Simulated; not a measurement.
Energy needed to pull apart C2H2FN (SMILES NC#CF), closed shell, into free ground-state atoms, from the structure below (displaced at random from a GFN2-xTB minimum); no zero-point or spin–orbit terms; open-shell atoms are treated unrestricted, in their ground-state multiplicity.

```csv
atom,x (Å),y (Å),z (Å)
N1,-0.3209,1.0468,-0.2401
C2,-0.0533,-0.2421,-0.0282
C3,0.3011,-1.3467,0.1109
F4,0.4666,-2.5134,0.1539
H5,0.4825,1.6566,-0.4035
H6,-0.8460,1.3946,0.5636
```

Program: an electronic-structure code. Basis: def2-TZVPP. Cores are frozen in the correlated methods.

| method | atomization energy (kJ/mol) |
| --- | --- |
| SPW92 | 2815 |
| PBE-D4 | 2440 |
| r2SCAN-D4 | 2310 |
| PBE0-D4 | ? |
| r2SCANh-D4 | 2282 |
| wB97M-V | 2321 |
| HF | 1463 |
| MP2 | ? |
| CCSD | 2154 |
| CCSD(T) | 2209 |

Problem. What does PBE0-D4 give? (To be estimated.)

Solution. By the calculation: 2345 kJ/mol, which is about 136 kJ/mol more than CCSD(T)/def2-TZVPP.

Problem. What does MP2 give? (An estimate is asked for; the value comes from the calculation.)

Solution. By the calculation: 2304 kJ/mol, which is about 95 kJ/mol more than CCSD(T)/def2-TZVPP.

In triple zeta the MP2 and coupled-cluster atomization energies are still short of their basis limit by a few kcal/mol a bond, whereas those of the functionals are nearly converged, so these differences are not deviations from converged CCSD(T).

T1 diagnostic: at most 0.012.

For scale, one of the runs: CCSD(T)/def2-TZVPP forces, 152 basis functions (an equivalent command: `dft run in.yaml --threads 4`). Time: 55 s of wall clock on 4 CPU threads; the host was shared. Peak host memory: 2 GiB.
